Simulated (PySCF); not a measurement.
**One shape, several levels: doublet C2H4O+**

Wanted: a comparison of 6 runs (UBLYP/def2-SVPD, UCAM-B3LYP/def2-SVPD, UM06-L/def2-SVPD, UPBE0/def2-SVPD, USVWN5/def2-SVPD, UTPSS/def2-SVPD) of doublet C2H4O+. 

The results are computed with PySCF 2.14.0.

2 further runs of the same task are left out: 2 set aside as unsound or not needed.

### Step 1. The system as given

The species is C2H4O+ (7 atoms), meant as a doublet with charge +1. As SMILES of the parent species, `CC=O`. Geometry: relaxed at PBE0-D4/def2-TZVP. That shape belongs to the parent species and isn't relaxed for this state.

Bond lengths: C1–C2 1.494 Å, C2–O3 1.200 Å, C1–H4 1.095 Å, C1–H5 1.089 Å, C1–H6 1.095 Å, C2–H7 1.113 Å. Angles: C1–C2–O3 124.8°, C1–C2–H7 115.0°, O3–C2–H7 120.2°, C2–C1–H4 109.4°, C2–C1–H5 110.9°, C2–C1–H6 109.4°, H4–C1–H5 110.2°, H4–C1–H6 106.5°, H5–C1–H6 110.2°.

### Step 2. A single-point energy at UBLYP/def2-SVPD (run 1)

Input file run.py:

```python
from pyscf import gto, dft

molecule = gto.Mole()
molecule.atom = '''
C       -0.499870       0.318980      -0.256180
C        0.667960      -0.423170       0.307880
O        1.559240      -0.892950      -0.343730
H       -1.426940      -0.181110       0.041630
H       -0.436060       0.378160      -1.341720
H       -0.535360       1.324010       0.176110
H        0.671030      -0.523920       1.416030
'''
molecule.spin = 1
molecule.basis = 'def2-svpd'
molecule.verbose = 3
molecule.charge = 1
molecule.max_memory = 1860
molecule.build()

calc0 = dft.UKS(molecule, xc='blyp')
calc0.conv_tol = 1e-10
calc0.grids.level = 5
calc0.kernel()
if not calc0.converged:
    calc0 = calc0.newton().run(calc0.mo_coeff, calc0.mo_occ)

energy = calc0.e_tot
print('E = %.10f Eh' % energy)
```

Launch:

```bash
$ OMP_NUM_THREADS=1 python run.py
```

Output:

```text
WARN: HOMO -0.322985455554909 >= LUMO -0.322985455554908

converged SCF energy = -153.30757660421  <S^2> = 0.75407229  2S+1 = 2.0040682
E = -153.3075766042 Eh
```

It took 28 s on 1 thread of Arm Neoverse V1, shared host; peak memory 0.48 GiB.

### Step 3. A single-point energy at UCAM-B3LYP/def2-SVPD (run 2)

Input file input.py:

```python
from pyscf import gto, dft

mol = gto.M(
    atom='''
C       -0.499870       0.318980      -0.256180
C        0.667960      -0.423170       0.307880
O        1.559240      -0.892950      -0.343730
H       -1.426940      -0.181110       0.041630
H       -0.436060       0.378160      -1.341720
H       -0.535360       1.324010       0.176110
H        0.671030      -0.523920       1.416030
''',
    spin=1,
    verbose=3,
    charge=1,
    max_memory=1860,
    basis='def2-svpd',
)

mf = dft.UKS(mol, xc='cam-b3lyp')
mf.grids.level = 5
mf.conv_tol = 1e-10
mf.kernel()
if not mf.converged:
    mf = mf.newton().run(mf.mo_coeff, mf.mo_occ)

etot = mf.e_tot
print('Final energy', etot)
```

Launch:

```bash
$ OMP_NUM_THREADS=1 python input.py
```

Output:

```text
converged SCF energy = -153.275706561574  <S^2> = 0.75804975  2S+1 = 2.0080336
Final energy -153.27570656157414
```

Wall time 47 s (1 thread of Arm Neoverse V1, shared host); peak memory 0.48 GiB.

### Step 4. A single-point energy at UM06-L/def2-SVPD (run 3)

Input file calc.py:

```python
from pyscf import gto, dft

system = gto.M(
    atom='''
C     -0.944617     0.602785    -0.484110
C      1.262261    -0.799675     0.581809
O      2.946537    -1.687431    -0.649556
H     -2.696526    -0.342248     0.078669
H     -0.824034     0.714619    -2.535483
H     -1.011684     2.502016     0.332800
H      1.268063    -0.990065     2.675909
''',
    unit='bohr',
    verbose=4,
    charge=1,
    basis='def2-svpd',
    max_memory=1860,
    spin=1,
)

myscf = dft.UKS(system, xc='m06-l')
myscf.grids.level = 5
myscf.conv_tol = 1e-10
myscf.kernel()
if not myscf.converged:
    myscf = myscf.newton().run(myscf.mo_coeff, myscf.mo_occ)

energy = myscf.e_tot
print('Final energy', energy)
```

Launch:

```bash
$ OMP_NUM_THREADS=1 python calc.py
```

Output:

```text
PySCF version 2.14.0

[... 56 lines left out ...]
WARN: HOMO -0.334397401175394 >= LUMO -0.334397401175395
[... 54 lines left out ...]
converged SCF energy = -153.332660158892  <S^2> = 0.7569782  2S+1 = 2.0069661
Final energy -153.33266015889228
```

Run time: 80 s. Hardware: 1 thread of Arm Neoverse V1, shared host; peak memory 0.54 GiB.

Runs 4 to 5 aren't shown in full; the table further down has their settings and results.

### Step 5. A single-point energy at UTPSS/def2-SVPD (run 6)

Input file calc.py:

```python
from pyscf import gto, dft

mol = gto.M(
    atom=[
    ('C', (-0.499870, 0.318980, -0.256180)),
    ('C', (0.667960, -0.423170, 0.307880)),
    ('O', (1.559240, -0.892950, -0.343730)),
    ('H', (-1.426940, -0.181110, 0.041630)),
    ('H', (-0.436060, 0.378160, -1.341720)),
    ('H', (-0.535360, 1.324010, 0.176110)),
    ('H', (0.671030, -0.523920, 1.416030)),
],
    charge=1,
    spin=1,
    verbose=3,
    basis='def2-svpd',
    max_memory=1860,
)

calc0 = dft.UKS(mol)
calc0.xc = 'tpss'
calc0.conv_tol = 1e-10
calc0.grids.level = 5
calc0.kernel()
if not calc0.converged:
    calc0 = calc0.newton().run(calc0.mo_coeff, calc0.mo_occ)

etot = calc0.e_tot
print(f'total energy: {etot:.8f} hartree')
```

Launch:

```bash
$ OMP_NUM_THREADS=1 python calc.py
```

Output:

```text
converged SCF energy = -153.383732581764  <S^2> = 0.75548457  2S+1 = 2.0054771
total energy: -153.38373258 hartree
```

Wall time 77 s (1 thread of Arm Neoverse V1, shared host); peak memory 0.54 GiB.

### Step 6. Overview of the runs

| run | level | energy (Eh) | HOMO energy (eV) | LUMO energy (eV) | ⟨S²⟩ | wall time |
| --- | --- | --- | --- | --- | --- | --- |
| 1 | UBLYP/def2-SVPD | -153.307577 | -15.86 | -14.09 | 0.754 | 28 s |
| 2 | UCAM-B3LYP/def2-SVPD | -153.275707 | -19.24 | -11.57 | 0.758 | 47 s |
| 3 | UM06-L/def2-SVPD | -153.332660 | -16.32 | -13.89 | 0.757 | 80 s |
| 4 | UPBE0/def2-SVPD | -153.175272 | -17.76 | -12.73 | 0.758 | 33 s |
| 5 | USVWN5/def2-SVPD | -152.070670 | -15.88 | -14.49 | 0.753 | 21 s |
| 6 | UTPSS/def2-SVPD | -153.383733 | -16.17 | -13.93 | 0.755 | 77 s |

### Step 7. What came out

| quantity | value |
| --- | --- |
| run 6: total energy | -153.38373 Eh |
| run 6: HOMO energy (highest over α and β) | -16.17 eV |
| run 6: LUMO energy (lowest over α and β) | -13.93 eV |
| run 6: ⟨S²⟩ | 0.755 |

What this shows: Totals of different functionals can't be ranked against each other. All runs together took 4.8 min, the longest 80 s.
